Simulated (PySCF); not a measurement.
Several orderings of computed values.

Species are written as SMILES; each is one conformer at its optimised geometry, gas phase, non-relativistic unless stated. Electronic properties by PySCF.

Dipoles, sizes and rotational constants follow the conformer. The torsions of the flexible species, by atom-mapped SMILES:
- `[CH3:1][O:2][CH2:3][C:4]([CH3:5])=[O:6]`: C1–O2–C3–C4 179°, O2–C3–C4–C5 9°
- `[CH3:1][O:2][c:3]1[cH:4][n:5][n:6][cH:7][c:8]1[CH:9]=[O:10]`: C1–O2–C3–C4 0°, C7–C8–C9–O10 0°
- `[CH3:1][c:2]1[cH:3][cH:4][n:5][c:6]([CH:7]2[CH2:8][CH2:9]2)[p:10]1`: N5–C6–C7–C8 34°
- `[cH:1]1[cH:2][c:3]([P:4]2[CH2:5][CH2:6][CH2:7]2)[cH:8][cH:9][n:10]1`: C2–C3–P4–C5 55°
- `[CH3:1][O:2][C:3](=[O:4])[CH:5]([C:6]([F:7])([F:8])[F:9])[C:10]([F:11])([F:12])[F:13]`: C1–O2–C3–O4 0°, O2–C3–C5–C6 62°, C3–C5–C6–F7 172°, C3–C5–C10–F11 68°
- `[NH2:1][c:2]1[cH:3][cH:4][c:5]([N+:6](=[O:7])[O-:8])[cH:9][cH:10]1`: C4–C5–N6–O7 -178°, H–N1–C2–C3 -172°, H–N1–C2–C3 -10°
- `[CH:1]#[C:2][CH2:3][n:4]1[cH:5][p:6][cH:7][c:8]1[CH2:9][CH3:10]`: C2–C3–N4–C5 103°, C7–C8–C9–C10 90°
- `[CH3:1][c:2]1[p:3][cH:4][cH:5][n:6][c:7]1[CH:8]1[CH2:9][CH2:10]1`: N6–C7–C8–C9 -33°
- `[CH2:1]=[CH:2][CH2:3][P@@H:4](=[O:5])[c:6]1[cH:7][cH:8][cH:9][s:10]1`: C1–C2–C3–P4 105°, C2–C3–P4–O5 59°, C3–P4–C6–C7 -129°
- `[CH3:1][CH:2]([CH3:3])[C:4](=[O:5])[OH:6]`: C1–C2–C4–O5 34°, H–O6–C4–C2 -178°

The conformers of `CC#CP1(=O)CCC(=O)CC1` and `FC(F)O[C@@H]1COCCO1` aren't listed.

Problem. Rank by HOMO–LUMO gap, highest first (PBE0/pcSseg-1 at GFN2-xTB geometries).
A. `Cc1ccnc(C2CC2)p1`
B. `COCC(C)=O`
C. `COc1cnncc1C=O`
D. `c1cc(P2CCC2)ccn1`
E. `CC#CP1(=O)CCC(=O)CC1`
F. `FC(F)O[C@@H]1COCCO1`

Solution. F (8.87 eV), B (6.92 eV), E (6.62 eV), D (5.70 eV), A (5.23 eV), C (4.31 eV).

Problem. Rank by HOMO energy, lowest first (PBE0/pcSseg-1 at GFN2-xTB geometries).
A. `COC(=O)C(C(F)(F)F)C(F)(F)F`
B. `Cc1ccnc(C2CC2)p1`
C. `C#CCN1C=PC=C1CC`
D. `Nc1ccc([N+](=O)[O-])cc1`
E. `Cc1pccnc1C1CC1`

Solution. A (-8.95 eV), E (-7.16 eV), B (-6.81 eV), D (-6.69 eV), C (-6.13 eV).

Problem. Rank by dipole moment, lowest first (PBE0/pcSseg-1 at GFN2-xTB geometries).
A. `Nc1ccc([N+](=O)[O-])cc1`
B. `Cc1ccnc(C2CC2)p1`
C. `COC(=O)C(C(F)(F)F)C(F)(F)F`
D. `C#CCN1C=PC=C1CC`
E. `Cc1pccnc1C1CC1`
F. `COCC(C)=O`
G. `C=CC[P@@H](=O)c1cccs1`

Solution. E (0.93 D), B (1.46 D), C (2.06 D), F (3.06 D), G (3.59 D), D (3.75 D), A (7.62 D).

Problem. Give the two extremes of that set in atomic units.

Solution. `Cc1pccnc1C1CC1`: 0.37 au; `Nc1ccc([N+](=O)[O-])cc1`: 3.00 au.

Problem. Rank by smallest rotational constant, lowest first (GFN2-xTB).
A. `CC(C)C(=O)O`
B. `O=S=O`
C. `O=C(OC)C(C(F)(F)F)C(F)(F)F`
D. `NC1=CC=C([N+](=O)[O-])C=C1`
E. `C=CC[P@@H](=O)c1cccs1`
F. `COCC(C)=O`

Solution. E (0.482 GHz), C (0.576 GHz), D (0.693 GHz), F (1.705 GHz), A (2.386 GHz), B (8.920 GHz).

Timing: 13 timed runs behind this (PBE0/pcSseg-1 NMR shielding; inputs of 3 to 22 atoms) took 2 s to 3 min of wall time each (median 48 s), on one thread of various Arm Neoverse and Intel Xeon processors (where recorded). Some hosts were shared with other jobs.
